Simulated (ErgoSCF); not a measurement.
# UPBE0/def2-SV(P) (Cartesian functions) run of BHSF (SMILES F[B]S), part 2 of 2

ErgoSCF 3.8. Earlier steps stand in the parts before.

## (3) The singlet anion at the same level

File geom.xyz:

```xyz
4
BFHS
F      0.760730    -0.506270     1.617160
B      0.510810     0.215070     0.548970
S     -0.672630    -0.357000    -0.646230
H     -0.598920     0.648210    -1.519900
```

File job.ego:

```
# PBE0 on BFHS
set_nthreads(1)
molecule "geom.xyz"
tmpdir = "."
use_6_d_functions = 1
scf.max_number_of_iterations = 80
scf.force_unrestricted = 1
basis = "def2-SV(P)"
scf.convergence_threshold = 1e-06
charge = -1
scf.use_diagonalization = 1
scf.output_mulliken_pop = 1
XC.type = "GC2"
run "PBE0"
```

The basis set def2-SV(P) is read from a file made from the Basis Set Exchange's data (not shown).

On the command line:

```console
$ ergo < job.ego
```

What it wrote:

```text
INMA ERGO version 3.8
INMA  use_6_d_functions := 1
INMA  max_number_of_iterations := 80
INMA  force_unrestricted := 1
INMA  basis := def2-SV(P)
INMA Basis really set to def2-SV(P)
INMA  convergence_threshold := 1e-06
INMA  charge := -1
INMA  use_diagonalization := 1
INMA  output_mulliken_pop := 1
INMA  type := GC2
INMA running PBE0
INDF      This is a DFT calculation of type: PBE0
INDF Weighted mixed functional:
INDF               HF exchange:    0.25000
INDF                      Pbex:    0.75000
INDF                      PBEC:    1.00000
INMA Running PBE0
INSC SCF_general constructor, number of basis functions: 51
INSC Min internuclear distance:      2.48110 a.u.  =      1.31294 Angstrom
INSC Max internuclear distance:      6.81943 a.u.  =      3.60869 Angstrom
INSC Euclidean norm of overlap matrix =          5.59940712524  (acc 1.49e-08)
INSC Euclidean norm of invCholFactor after truncation =          8.15943807584
INSC Beginning of SCF cycle 1
INDF Grid for charge 9: 42 radial points, 8100 total, r=21.435897
INDF Grid for charge 5: 42 radial points, 7404 total, r=21.435897
INDF Grid for charge 16: 47 radial points, 11362 total, r=22.228662
INDF Grid for charge 1: 37 radial points, 3746 total, r=20.545239
INDF Generating GC2 grid Radint = 5e-09 AngInt: [ 6 29 ]
INDF Grid pruned from 30612 to 29700 grid points.
INDF Electrons:  32.0000131   4e-07:  U-xc energy -16.035483 (serial)
INSC nuclearEnergy, energy_2el, energy = 79.140722, 184.705804, -270.472183
INSC Energy   1 =       -270.47218300804
INSC maxabs FDS-SDF (alpha) is     9.12
INSC maxabs FDS-SDF (beta ) is     9.12
INDE E_HOMO =         -0.94062700920
INDE E_LUMO =         -0.91642560218
INDE E_HOMO =         -0.94062700920
INDE E_LUMO =         -0.91642560218
INSC <S2>_exact =   0.000, <S2> =          0.00000000000
INSC Beginning of SCF cycle 2
INDF Electrons:  32.0000074   2e-07:  U-xc energy -33.401803 (serial)
INSC nuclearEnergy, energy_2el, energy = 79.140722, 353.840777, -481.174555
INSC Energy   2 =       -481.17455463207
INSC maxabs FDS-SDF (alpha) is    0.806
INSC maxabs FDS-SDF (beta ) is    0.806
INSC using DIIS to get combined Fock matrix, number of iters used for DIIS:  2
INDE E_HOMO =         -0.40712450313
INDE E_LUMO =         -0.29023287962
INDE E_HOMO =         -0.40712450313
INDE E_LUMO =         -0.29023287962
INSC <S2>_exact =   0.000, <S2> =          0.00000000000
INSC Beginning of SCF cycle 3
INDF Electrons:  31.9999501  -2e-06:  U-xc energy -28.261979 (serial)
INSC nuclearEnergy, energy_2el, energy = 79.140722, 276.491073, -379.714994
INSC Energy   3 =       -379.71499384001  ( diff    101.459560792056379 )
INSC maxabs FDS-SDF (alpha) is     1.69
INSC maxabs FDS-SDF (beta ) is     1.69
INSC restarting DIIS because energy did not improve.
INSC mixing best Fock matrix so far with next one, stepLength =   0.400000
INDE E_HOMO =         -0.07976490877
INDE E_LUMO =          0.03549323487
INDE E_HOMO =         -0.07976490877
INDE E_LUMO =          0.03549323487
INSC <S2>_exact =   0.000, <S2> =         -0.00000000000
INSC Beginning of SCF cycle 4
INDF Electrons:  31.9999890  -3e-07:  U-xc energy -33.795231 (serial)
INSC nuclearEnergy, energy_2el, energy = 79.140722, 322.494941, -516.389165
INSC Energy   4 =       -516.38916456278  ( diff    -35.214609930714971 )
INSC maxabs FDS-SDF (alpha) is    0.788
INSC maxabs FDS-SDF (beta ) is    0.788
INSC mixing best Fock matrix so far with next one, stepLength =   0.400000
INSC increased steplength by factor 1.1, stepLength =   0.440000
INDE E_HOMO =          0.13090920588
INDE E_LUMO =          0.25707850721
INDE E_HOMO =          0.13090920588
INDE E_LUMO =          0.25707850721
INSC <S2>_exact =   0.000, <S2> =         -0.00000000000
INSC Beginning of SCF cycle 5
INDF Electrons:  31.9999939  -2e-07:  U-xc energy -31.897180 (serial)
INSC nuclearEnergy, energy_2el, energy = 79.140722, 298.799943, -521.908704
INSC Energy   5 =       -521.90870362210  ( diff     -5.519539059311001 )
INSC maxabs FDS-SDF (alpha) is    0.362
INSC maxabs FDS-SDF (beta ) is    0.362
INSC mixing best Fock matrix so far with next one, stepLength =   0.440000
INSC increased steplength by factor 1.1, stepLength =   0.484000
INDE E_HOMO =          0.16248957908
INDE E_LUMO =          0.26244599752
INDE E_HOMO =          0.16248957908
INDE E_LUMO =          0.26244599752
INSC <S2>_exact =   0.000, <S2> =          0.00000000000
INSC Beginning of SCF cycle 6
INDF Electrons:  31.9999951  -2e-07:  U-xc energy -30.947744 (serial)
INSC nuclearEnergy, energy_2el, energy = 79.140722, 288.330802, -522.838745
INSC Energy   6 =       -522.83874507748  ( diff     -0.930041455386799 )
INSC maxabs FDS-SDF (alpha) is    0.156
INSC maxabs FDS-SDF (beta ) is    0.156
INSC mixing best Fock matrix so far with next one, stepLength =   0.484000
INSC increased steplength by factor 1.1, stepLength =   0.532400
INDE E_HOMO =          0.14477119726
INDE E_LUMO =          0.25368921717
INDE E_HOMO =          0.14477119726
INDE E_LUMO =          0.25368921717
INSC <S2>_exact =   0.000, <S2> =          0.00000000000
INSC Beginning of SCF cycle 7
INDF Electrons:  31.9999952  -1e-07:  U-xc energy -30.780688 (serial)
INSC nuclearEnergy, energy_2el, energy = 79.140722, 286.263928, -522.958594
INSC Energy   7 =       -522.95859404021  ( diff     -0.119848962731567 )
INSC maxabs FDS-SDF (alpha) is   0.0773
INSC maxabs FDS-SDF (beta ) is   0.0773
INSC mixing best Fock matrix so far with next one, stepLength =   0.532400
INSC increased steplength by factor 1.1, stepLength =   0.585640
INDE E_HOMO =          0.12395897858
INDE E_LUMO =          0.24127492242
INDE E_HOMO =          0.12395897858
INDE E_LUMO =          0.24127492242
INSC <S2>_exact =   0.000, <S2> =         -0.00000000000
INSC Beginning of SCF cycle 8
INDF Electrons:  31.9999952  -1e-07:  U-xc energy -30.696719 (serial)
INSC nuclearEnergy, energy_2el, energy = 79.140722, 285.495503, -522.985571
INSC Energy   8 =       -522.98557149318  ( diff     -0.026977452964275 )
INSC maxabs FDS-SDF (alpha) is   0.0315
INSC maxabs FDS-SDF (beta ) is   0.0315
INSC using DIIS to get combined Fock matrix, number of iters used for DIIS:  1
INDE E_HOMO =          0.10071138454
INDE E_LUMO =          0.23184627636
INDE E_HOMO =          0.10071138454
INDE E_LUMO =          0.23184627636
INSC <S2>_exact =   0.000, <S2> =          0.00000000000
INSC Beginning of SCF cycle 9
INDF Electrons:  31.9999952  -2e-07:  U-xc energy -30.649190 (serial)
INSC nuclearEnergy, energy_2el, energy = 79.140722, 285.114741, -522.991062
INSC Energy   9 =       -522.99106204415  ( diff     -0.005490550969625 )
INSC maxabs FDS-SDF (alpha) is  0.00464
INSC maxabs FDS-SDF (beta ) is  0.00464
INSC using DIIS to get combined Fock matrix, number of iters used for DIIS:  2
INDE E_HOMO =          0.09991297225
INDE E_LUMO =          0.23353539199
INDE E_HOMO =          0.09991297225
INDE E_LUMO =          0.23353539199
INSC <S2>_exact =   0.000, <S2> =         -0.00000000000
INSC Beginning of SCF cycle 10
INDF Electrons:  31.9999951  -2e-07:  U-xc energy -30.653028 (serial)
INSC nuclearEnergy, energy_2el, energy = 79.140722, 285.194735, -522.991178
INSC Energy  10 =       -522.99117760073  ( diff     -0.000115556583523 )
INSC maxabs FDS-SDF (alpha) is  0.00248
INSC maxabs FDS-SDF (beta ) is  0.00248
INSC using DIIS to get combined Fock matrix, number of iters used for DIIS:  3
INDE E_HOMO =          0.10040959852
INDE E_LUMO =          0.23435323710
INDE E_HOMO =          0.10040959852
INDE E_LUMO =          0.23435323710
INSC <S2>_exact =   0.000, <S2> =         -0.00000000000
INSC Beginning of SCF cycle 11
INDF Electrons:  31.9999951  -2e-07:  U-xc energy -30.655854 (serial)
INSC nuclearEnergy, energy_2el, energy = 79.140722, 285.198979, -522.991211
INSC Energy  11 =       -522.99121075114  ( diff     -0.000033150413174 )
INSC maxabs FDS-SDF (alpha) is  0.00066
INSC maxabs FDS-SDF (beta ) is  0.00066
INSC using DIIS to get combined Fock matrix, number of iters used for DIIS:  4
INDE E_HOMO =          0.10081760372
INDE E_LUMO =          0.23454395636
INDE E_HOMO =          0.10081760372
INDE E_LUMO =          0.23454395636
INSC <S2>_exact =   0.000, <S2> =          0.00000000000
INSC Beginning of SCF cycle 12
INDF Electrons:  31.9999951  -2e-07:  U-xc energy -30.654571 (serial)
INSC nuclearEnergy, energy_2el, energy = 79.140722, 285.184999, -522.991214
INSC Energy  12 =       -522.99121428302  ( diff     -0.000003531874427 )
INSC maxabs FDS-SDF (alpha) is 8.34e-05
INSC maxabs FDS-SDF (beta ) is 8.34e-05
INSC using DIIS to get combined Fock matrix, number of iters used for DIIS:  5
INDE E_HOMO =          0.10077006608
INDE E_LUMO =          0.23452300802
INDE E_HOMO =          0.10077006608
INDE E_LUMO =          0.23452300802
INSC <S2>_exact =   0.000, <S2> =         -0.00000000000
INSC Beginning of SCF cycle 13
INDF Electrons:  31.9999951  -2e-07:  U-xc energy -30.655018 (serial)
INSC nuclearEnergy, energy_2el, energy = 79.140722, 285.192325, -522.991215
INSC Energy  13 =       -522.99121474922  ( diff     -0.000000466200618 )
INSC maxabs FDS-SDF (alpha) is 2.52e-05
INSC maxabs FDS-SDF (beta ) is 2.52e-05
INSC using DIIS to get combined Fock matrix, number of iters used for DIIS:  6
INDE E_HOMO =          0.10075569977
INDE E_LUMO =          0.23457250112
INDE E_HOMO =          0.10075569977
INDE E_LUMO =          0.23457250112
INSC <S2>_exact =   0.000, <S2> =         -0.00000000000
INSC Beginning of SCF cycle 14
INDF Electrons:  31.9999951  -2e-07:  U-xc energy -30.654947 (serial)
INSC nuclearEnergy, energy_2el, energy = 79.140722, 285.190826, -522.991215
INSC Energy  14 =       -522.99121481526  ( diff     -0.000000066037501 )
INSC maxabs FDS-SDF (alpha) is 1.42e-05
INSC maxabs FDS-SDF (beta ) is 1.42e-05
INSC using DIIS to get combined Fock matrix, number of iters used for DIIS:  7
INDE E_HOMO =          0.10077287130
INDE E_LUMO =          0.23456630117
INDE E_HOMO =          0.10077287130
INDE E_LUMO =          0.23456630117
INSC <S2>_exact =   0.000, <S2> =         -0.00000000000
INSC Beginning of SCF cycle 15
INDF Electrons:  31.9999951  -2e-07:  U-xc energy -30.654957 (serial)
INSC nuclearEnergy, energy_2el, energy = 79.140722, 285.191078, -522.991215
INSC Energy  15 =       -522.99121482184  ( diff     -0.000000006582468 )
INSC maxabs FDS-SDF (alpha) is 3.49e-06
INSC maxabs FDS-SDF (beta ) is 3.49e-06
INSC using DIIS to get combined Fock matrix, number of iters used for DIIS:  8
INDE E_HOMO =          0.10076620609
INDE E_LUMO =          0.23456487862
INDE E_HOMO =          0.10076620609
INDE E_LUMO =          0.23456487862
INSC <S2>_exact =   0.000, <S2> =         -0.00000000000
INSC Beginning of SCF cycle 16
INDF Electrons:  31.9999951  -2e-07:  U-xc energy -30.654966 (serial)
INSC nuclearEnergy, energy_2el, energy = 79.140722, 285.191245, -522.991215
INSC Energy  16 =       -522.99121482261  ( diff     -0.000000000774435 )
INSC maxabs FDS-SDF (alpha) is 1.13e-06
INSC maxabs FDS-SDF (beta ) is 1.13e-06
INSC using DIIS to get combined Fock matrix, number of iters used for DIIS:  9
INDE E_HOMO =          0.10076723500
INDE E_LUMO =          0.23456504042
INDE E_HOMO =          0.10076723500
INDE E_LUMO =          0.23456504042
INSC <S2>_exact =   0.000, <S2> =          0.00000000000
INSC Beginning of SCF cycle 17
INDF Electrons:  31.9999951  -2e-07:  U-xc energy -30.654965 (serial)
INSC nuclearEnergy, energy_2el, energy = 79.140722, 285.191218, -522.991215
INSC Energy  17 =       -522.99121482266  ( diff     -0.000000000041155 )
INSC maxabs FDS-SDF (alpha) is 2.77e-07
INSC maxabs FDS-SDF (beta ) is 2.77e-07
RESC CONVERGED after  17 iterations.
RESC FINAL ENERGY:       -522.99121482266
RESC FINAL <S2> =          0.00000000000
TISC Main SCF loop took     18.59 usr cpu s       0.07 sys cpu s      18.69 wall s
INSC SCF: dipole_moment_x [atomic units] =      -0.93964630
INSC SCF: dipole_moment_y [atomic units] =      -0.64469512
INSC SCF: dipole_moment_z [atomic units] =      -0.76862076
INSC Sum of Mulliken charges (electrons):      32.0000000
INSC Mulliken charge of atom 0 =      -0.1340933
INSC Mulliken charge of atom 1 =      -0.6975852
INSC Mulliken charge of atom 2 =      -0.2924416
INSC Mulliken charge of atom 3 =       0.1241201
INSC Sum of Mulliken atomic charges:      -1.0000000
INSC Mulliken spin density of atom 0 =       0.0000000
INSC Mulliken spin density of atom 1 =       0.0000000
INSC Mulliken spin density of atom 2 =      -0.0000000
INSC Mulliken spin density of atom 3 =       0.0000000
INSC Sum of Mulliken atomic spin densities:      -0.0000000
```

Wall time 20 s (1 thread of Intel Xeon at 2.50GHz (Skylake/Cascade Lake), shared host); peak memory 0.27 GiB.

## (4) Outcome

This closing draws on all 2 parts.

At UPBE0/def2-SV(P) (Cartesian functions):

| quantity | value |
| --- | --- |
| doublet BHSF: total energy | -523.00687 Eh |
| doublet BHSF: dipole moment | 1.40 D |
| doublet BHSF: ⟨S²⟩ | 0.753 |
| singlet anion: total energy | -522.99121 Eh |
| vertical electron affinity (to the singlet anion) | -0.426 eV |

In words: The anion lies 0.43 eV (41.1 kJ/mol) above the neutral: the electron isn't bound at this level, and such a value depends on the basis. Without diffuse functions anions come out too high. Mulliken charges (singlet anion) run from -0.70 on B2 to +0.12 on H4; they depend strongly on the basis.
